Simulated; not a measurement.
Pulling on the C1–S2 bond in CH4S (SMILES CS) (multiplicity 1 held, fragments rigid). Energies count from the point at 1.823 Å.
Geometry at that point (charge 0, multiplicity 1):
```xyz
6

C     -1.0696    -0.4350     0.0783
S      0.5851     0.3188    -0.0544
H     -1.2140    -0.9036     1.0494
H     -1.7831     0.3805    -0.0271
H     -1.2409    -1.1556    -0.7185
H      1.2940    -0.8118     0.0960
```

R- and RO- levels are restricted; in cc, def2 and unpolarised 6-31G sets they are followed outwards from rest. U- levels take the lowest unrestricted solution at each point, which mixes spins at long bonds. Levels need not reach the same state.

Cores are frozen in the correlated methods.

Programs: an electronic-structure code with Gaussian orbitals. Each number belongs to the level named beside it.

Problem. One of these levels gives 81.18 kcal/mol for the energy at R = 5.834 Å. Which one is it?
(A) R-B3LYP/cc-pV(T+d)Z
(B) R-PBE/cc-pV(T+d)Z
(C) R-SCS-MP2/cc-pV(T+d)Z
(D) U-B3LYP/cc-pV(T+d)Z

Solution. D, U-B3LYP/cc-pV(T+d)Z. The others give 111.84 (R-PBE/cc-pV(T+d)Z), 121.68 (R-B3LYP/cc-pV(T+d)Z), 68.87 (R-SCS-MP2/cc-pV(T+d)Z)

Doubts at one or more of the structures used: a restricted determinant that unrestricted orbitals would lower (R-PBE/cc-pV(T+d)Z, R-B3LYP/cc-pV(T+d)Z, R-SCS-MP2/cc-pV(T+d)Z); a spin-contaminated determinant (U-B3LYP/cc-pV(T+d)Z).
